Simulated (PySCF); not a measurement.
Input file for PySCF: R-HF/3-21G on C2H4 (SMILES C=C).

```python
from pyscf import gto, scf, dft, mp
from pyscf.data.elements import chemcore

mol = gto.M(
    atom='''
    C    -0.12132725    0.54401504    4.25500551
    C    -0.27484835   -0.76454027    4.10995739
    H     0.84364068    0.98329581    4.47632553
    H    -0.95335567    1.22979179    4.15158519
    H    -1.23884590   -1.20431235    3.88508155
    H     0.55770881   -1.45021106    4.21112109
    ''',
    basis='3-21g',
    charge=0, spin=0, verbose=3, max_memory=1800)
mf = scf.RHF(mol)
mf.conv_tol = 1e-8
mf.max_cycle = 100
mf.kernel()
if not mf.converged:
    mf = mf.newton().run(mf.mo_coeff, mf.mo_occ)
```

Program output:

```
converged SCF energy = -77.6005738597925
```

The calculation finished and met its thresholds.

Cost: roughly 0.11 core-seconds.
